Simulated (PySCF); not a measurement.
## Computed data sheet: `P(CC)CC`

Compound: C₄H₁₁P.
Atom-mapped SMILES: `[CH3:1][CH2:2][PH:3][CH2:4][CH3:5]` (hydrogens: H6, H7, H8 on C1; H9, H10 on C2; H11 on P3; H12, H13 on C4; H14, H15, H16 on C5)

Some functional groups and rings: phosphine.

PBE0-D3(BJ)/def2-SVP geometry optimisation, gas phase (PySCF):

```
Point group                  : Cs
Rotational constants A, B, C : 12.875, 1.642, 1.539 GHz
```

**CAM-B3LYP/def2-SVPD ground state, ΔSCF and vertical TDDFT (core frozen in the response) (PySCF)**

```
Dipole moment                                                     : 1.35 D
HOMO energy                                                       : -7.95 eV
LUMO energy                                                       : 1.29 eV
HOMO–LUMO gap                                                     : 9.24 eV
Lowest singlet excitation                                         : 6.20 eV (200 nm, f = 0.041)
Strongest line among the 10 lowest singlet transitions            : S5 at 7.88 eV (157 nm, f = 0.112)
Lowest triplet excitation (Tamm–Dancoff)                          : 5.25 eV
Static isotropic polarisability                                   : 78.5 au
Vertical ionisation energy                                        : 8.80 eV
Electronic spatial extent ⟨r²⟩ about the centre of nuclear charge : 846 bohr²
```

PBE0/pcSseg-1 ground state and GIAO shieldings, non-relativistic (PySCF):

```
Lowest Hirshfeld atomic charge                              : -0.12 e on C1/C5
Highest Hirshfeld atomic charge                             : +0.10 e on P3
13C chemical shifts (computed TMS as zero) by class         : 20.8 (C2/C4), 13.5 (C1/C5) ppm
1H chemical shifts (computed TMS as zero) by class          : 2.97 (H11), 1.44 (H9/H10/H12/H13), 1.14 (H6/H7/H8/H14/H15/H16) ppm
Isotropic shieldings of nuclei other than C and H, by class : 386 (P3) ppm
Mayer bond orders between heavy atoms                       : C1–C2 1.05, C2–P3 0.96, P3–C4 0.96, C4–C5 1.05
```

delta-SCF UKS SCAN, pcX-2 on the ionised atom, pcseg-1 elsewhere, spin-free X2C; 2p3/2 from a spin–orbit splitting computed afterwards within the 2p shell (PySCF):

```
Core binding energies : P2p3/2 135.9 (P3), C1s 290.4 (C2/C4), C1s 290.6 (C1/C5), P1s 2149.5 (P3) eV
```

Monoisotopic mass (most abundant isotopes): 90.0598 u.

The largest Löwdin shares of the HOMO are 0.62 on P3, 0.11 on C4, 0.11 on C2 and 0.07 on H11. No computed singlet falls in the visible range (750 to 380 nm, 1.65 to 3.26 eV); S1 lies 2.94 eV above its blue end. The rotational constants make it an asymmetric top with κ = (2B − A − C)/(A − C) = -0.98, nearer the prolate limit (−1). The dipole equals about 4.5 × 10⁻³⁰ C·m (1 D = 3.33564 × 10⁻³⁰ C·m).

 NMR classes are plain means over equivalent atoms (diastereotopic ones count apart unless rotation or inversion swaps them), as if these changed places fast; in this geometry the members of some classes differ.

Conformer computed: `[CH3:1][CH2:2][PH:3][CH2:4][CH3:5]`: C1–C2–P3–C4 169°, C2–P3–C4–C5 -169°.

One conformer stands for the species.

Timing: 4 timed runs behind this (inputs of 16 atoms) needed 13 to 46 s of wall time each, on one thread of Arm Neoverse V1. For example: PBE0/pcSseg-1 NMR shielding, 13 s; PBE0-D3(BJ)/def2-SVP geometry optimisation, 23 s; TDDFT CAM-B3LYP/def2-SVPD, 46 s. The times give a sense of scale, and aren't a controlled comparison. The hosts were shared with other jobs, which can slow a run.
